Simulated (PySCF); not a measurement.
# AlH3Cl− (SMILES [AlH3-][Cl]) at B2PLYP/STO-3G

Aim: the vertical singlet–triplet gap of AlH3Cl− at B2PLYP/STO-3G, from 2 runs. 

The results are computed with PySCF 2.14.0.

12 further runs of the same task are left out: 1 that didn't finish, 11 set aside as unsound or not needed.

### 1 The structure to begin with

AlH3Cl− has 5 atoms, charge -1, and is taken as a singlet. As SMILES, `[AlH3-][Cl]`. Geometry: a GFN2-xTB relaxation, a rough one for these elements and not checked as a minimum.

Bond lengths: Al1–Cl2 2.098 Å, Al1–H3 1.609 Å, Al1–H4 1.608 Å, Al1–H5 1.608 Å. Angles: Cl2–Al1–H3 107.0°, Cl2–Al1–H4 107.0°, Cl2–Al1–H5 107.1°, H3–Al1–H4 111.8°, H3–Al1–H5 111.7°, H4–Al1–H5 111.8°.

### 2 The energy at B2PLYP/STO-3G

Input file calc.py:

```python
from pyscf import gto, dft, mp

system = gto.Mole()
system.atom = '''
Al     0.206283    -0.000831    -0.155902
Cl    -2.953113    -0.003987     2.237908
H      0.427248     2.793941    -1.330726
H     -0.302715    -2.090812    -2.302253
H      2.622297    -0.698329     1.550955
'''
system.basis = 'sto-3g'
system.verbose = 3
system.unit = 'bohr'
system.charge = -1
system.max_memory = 1860
system.build()

myscf = dft.RKS(system)
myscf.xc = '0.53*HF + 0.47*B88, 0.73*LYP'
myscf.conv_tol = 1e-10
myscf.grids.level = 5
myscf.kernel()
if not myscf.converged:
    myscf = myscf.newton().run(myscf.mo_coeff, myscf.mo_occ)

pt = mp.MP2(myscf, frozen=10).run()
e_final = myscf.e_tot + 0.27 * pt.e_corr
print('PT2 part  %.8f' % (0.27 * pt.e_corr))
print('E(%s) = %.9f' % ('B2PLYP', e_final))
```

Launch:

```sh
$ OMP_NUM_THREADS=1 python calc.py
```

Log:

```text
converged SCF energy = -696.157513961972
E(RMP2) = -696.205022995305  E_corr = -0.0475090333322978
E(SCS-RMP2) = -696.213157149999  E_corr = -0.0556431880266672
PT2 part  -0.01282744
E(B2PLYP) = -696.170341401
```

It took 3.9 s on 1 thread of Arm Neoverse N1, shared host; peak memory 0.21 GiB.

### 3 The triplet, same level

Input file geometry.xyz:

```xyz
5
AlClH3
Al     0.109160    -0.000440    -0.082500
Cl    -1.562720    -0.002110     1.184250
H      0.226090     1.478490    -0.704190
H     -0.160190    -1.106410    -1.218300
H      1.387660    -0.369540     0.820730
```

Input file calc.py:

```python
from pyscf import gto, dft, mp

molecule = gto.M(
    atom='geometry.xyz',
    max_memory=1860,
    verbose=3,
    spin=2,
    charge=-1,
    basis='sto-3g',
)

myscf = dft.UKS(molecule, xc='0.53*HF + 0.47*B88, 0.73*LYP')
myscf.conv_tol = 1e-10
myscf.grids.level = 5
myscf.kernel()
if not myscf.converged:
    myscf = myscf.newton().run(myscf.mo_coeff, myscf.mo_occ)

pt = mp.MP2(myscf, frozen=10).run()
etot = myscf.e_tot + 0.27 * pt.e_corr
print('PT2 part  %.8f' % (0.27 * pt.e_corr))
print('E = %.10f Eh' % etot)
```

Launch:

```sh
$ OMP_NUM_THREADS=1 python calc.py
```

Log:

```text
WARN: HOMO 0.207546792539671 >= LUMO -0.31577760169601

WARN: HOMO 0.442278522855676 >= LUMO 0.150068531190991

WARN: HOMO 0.451725520720853 >= LUMO 0.187717598817096

WARN: HOMO 0.441566014260375 >= LUMO 0.197178911383572

WARN: HOMO 0.439707258151316 >= LUMO 0.201094525074595

WARN: HOMO 0.43692982449285 >= LUMO 0.204215355801124

WARN: HOMO 0.433915507203561 >= LUMO 0.207549067064404

WARN: HOMO 0.433771555418463 >= LUMO 0.207736583652936

WARN: HOMO 0.435301295897973 >= LUMO 0.207477159958344

WARN: HOMO 0.433414744660299 >= LUMO 0.212160625171289

WARN: HOMO 0.431012067957098 >= LUMO 0.216029025385061

WARN: HOMO 0.43716372154888 >= LUMO 0.205996371289597

WARN: HOMO 0.437242300081753 >= LUMO 0.20585273390081

WARN: HOMO 0.43764290558093 >= LUMO 0.205308798285793

WARN: HOMO 0.437651412617782 >= LUMO 0.205288930304524

WARN: HOMO 0.437787061038519 >= LUMO 0.205077418770986

WARN: HOMO 0.437732126394174 >= LUMO 0.205158102504216

WARN: HOMO 0.437727598688949 >= LUMO 0.20516826964405

WARN: HOMO 0.437726636803501 >= LUMO 0.205170440507357

WARN: HOMO 0.437726659794583 >= LUMO 0.205170402355247

converged SCF energy = -695.721046858699  <S^2> = 2.0064149  2S+1 = 3.0042736
E(UMP2) = -695.775656029991  E_corr = -0.0546091712921142
E(SCS-UMP2) = -695.784165095186  E_corr = -0.0631182364875851
PT2 part  -0.01474448
E = -695.7357913349 Eh
```

Wall time 12 s (1 thread of Arm Neoverse N1, shared host); peak memory 0.21 GiB.

### 4 Summary of results

Level: B2PLYP/STO-3G, 10 core orbitals frozen.

```
                                                         quantity          value
                                            singlet: total energy  -696.17034 Eh
                       singlet: HOMO energy (SCF part's orbitals)        0.07 eV
                       singlet: LUMO energy (SCF part's orbitals)       17.10 eV
   singlet: HOMO–LUMO gap (to an unbound level, set by the basis)       17.03 eV
                                            triplet: total energy  -695.73579 Eh
triplet: HOMO energy (SCF part's orbitals) (highest over α and β)       11.91 eV
                                                    triplet: ⟨S²⟩          2.006
                 vertical energy of the triplet above the singlet      11.825 eV
```

**Reading.** At this shape the triplet lies 11.82 eV (1141 kJ/mol) above the singlet. For an anion a state so high probably lies above electron detachment. In a minimal basis such a difference can be off by several eV, whatever the method. Mulliken charges (singlet) run from -0.64 on Cl2 to +0.73 on Al1; they depend strongly on the basis. The HOMO (singlet) lies at positive energy, 0.07 eV; only total energies tell whether the electron is bound. Mulliken charges (triplet) run from -0.65 on Cl2 to +0.47 on Al1. The HOMO (triplet) lies at positive energy, 11.91 eV; only total energies tell whether the electron is bound.
